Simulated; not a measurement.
## Ta2Se3: from a trial structure to a relaxed crystal

All numbers below come from an electronic-structure code, DFT PBE, scalar-relativistic, plane waves, PAW. Cutoff 420 eV, Γ-centred k mesh, Gaussian smearing, no spin polarisation in the final step.

Ta2Se3 was placed on the tetradymite structure type (R-3m, No. 166), with Ta in place of Bi, Se in place of Te, at a guessed volume.

```
Ta Se
1.0
     1.85641    1.07180    8.60541
    -1.85641    1.07180    8.60541
     0.00000   -2.14360    8.60541
Ta Se
2 3
Direct
  0.40000 0.40000 0.40000
  0.60000 0.60000 0.60000
  0.00000 0.00000 0.00000
  0.20950 0.20950 0.20950
  0.79050 0.79050 0.79050
```

Cell and atoms relax at zero pressure; the relaxation can't lower the symmetry of the start. After a coarse first stage the cell is made exact in the group found at 0.06 Å.

Energies over the elements count from the elements' standard structures at the same level, with no empirical corrections.

(1) Which crystal results?

(2) What are its volume, energy, density and gap?

Answers

Conventional cell: a = 3.357 Å, c = 31.765 Å. Ta is coordinated by 3 Se at 2.57 Å, 3 Se at 2.77 Å and 6 Ta at 3.36 Å; Se on Wyckoff site a (1 atom of the primitive cell) is coordinated by 6 Ta at 2.77 Å and 6 Se at 3.36 Å; Se on Wyckoff site c (2 atoms of the primitive cell) has 3 Ta at 2.57 Å.

Space group R-3m:H (No. 166). a = 3.357 Å, b = 3.357 Å, c = 31.765 Å, α = 90.00°, β = 90.00°, γ = 120.00°
```csv
atom,site,symmetry,x,y,z
Ta,6c,3m,0.6667,0.3333,0.7290
Se,3a,-3m,0.0000,0.0000,0.0000
Se,6c,3m,0.3333,0.6667,0.8844
```

(2) The volume per atom is 20.7 Å³ and the density is 9.6 g/cm³. The energy over the elements is -0.47 eV/atom. The gap on the 12×12×12 mesh is 0 eV (a metal).

The final run used a 12×12×12 mesh on its 5-atom cell and 0.10 eV smearing. The k mesh leaves about 4 meV/atom of noise in metals. Weakly bound directions are ill-defined at this level, which has no dispersion term. Spin–orbit coupling is left out. A structure relaxed within its symmetry needn't be a true minimum.

Cost: 3 runs of about 8.2 core-minutes in all, on Arm Neoverse V1 (shared hosts).